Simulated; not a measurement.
Input file:

```yaml
crystal:
  periodic: [false, false, false]
  atoms:
    - {symbol: Ge, position_ang: [0.000000, 0.000000, 1.719100]}
    - {symbol: B, position_ang: [0.000000, 0.000000, -0.255500]}
    - {symbol: O, position_ang: [0.000000, 0.000000, -1.463600]}
basis:
  gaussian: {orbitals: STO-3G}
magnetization: {spin_polarized: false, initial_magnetization: 1}
correlation: {method: ccsdt_q, electrons: valence, diis_vectors: 12}
accuracy: high
scf: {omitted_lower_state_checks: [cluster_reference]}
output: {forces: true}
```

```sh
$ dft run in.yaml --threads 1 --pin off --events-out ev --progress --plain --max-ram 2393MiB
```

Log:

```
these checks for a lower state are left out or cut short: cluster_reference
399 factors; integrals over basis functions are off by at most 3.6e-9 eV
mean field evaluation 1: about -58498.6694 eV, gradient 3.3e1 eV
mean field evaluation 2: about -58498.7030 eV, gradient 3.3e1 eV
mean field evaluation 4: about -58502.8306 eV, gradient 2.2e0 eV
mean field evaluation 8: about -58502.8670 eV, gradient 1.9e-4 eV
mean field evaluation 16: about -58502.7191 eV, gradient 3.0e0 eV
mean field -58502.86370923 eV, -2149.9405866488 hartree, gradient 2.1e-8 eV, S^2 0.750000; 2 other end points of the search recorded, 0 dependent functions left out
11 core orbitals not correlated: weight in the atoms' cores, before any rotation towards them, 1.000 or more for the frozen orbitals, at most 0.000 for the correlated occupied ones
reference -58502.86370923 eV, -2149.9405866488 hartree; 12, 11 occupied and 5, 6 virtual orbitals, 399 factors
Error: the run needs more than the 2.33 GiB of memory given, because the steps of its equations don't fit beside its arrays
refused for memory
```

The run gave no result to rely on (out of memory).

Ran on 1 thread of Arm Neoverse V1, shared host: 37 s wall, 0.85 GiB peak host memory.
